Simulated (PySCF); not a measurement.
NaCl, SMILES [Na][Cl]. Atoms are numbered in the order given.

```xyz
2

Na     0.0000     0.0000    -1.4381
Cl     0.0000     0.0000     0.9305
```
Charge 0, spin multiplicity 1.

Coordinates come from a B3LYP-D3(BJ)/def2-TZVPD optimisation.

Level of theory: CAM-B3LYP/def2-TZVPD (PySCF).

Mulliken values depend strongly on the basis, most of all with diffuse functions as here. ESP charges are fitted to the potential on shells at 1.4 to 2.0 van der Waals radii. Atomic charges (e):

```csv
atom,meta-Löwdin,ESP fit,IAO,Mulliken
Na1,0.84,0.76,0.85,0.82
Cl2,-0.84,-0.76,-0.85,-0.82
```
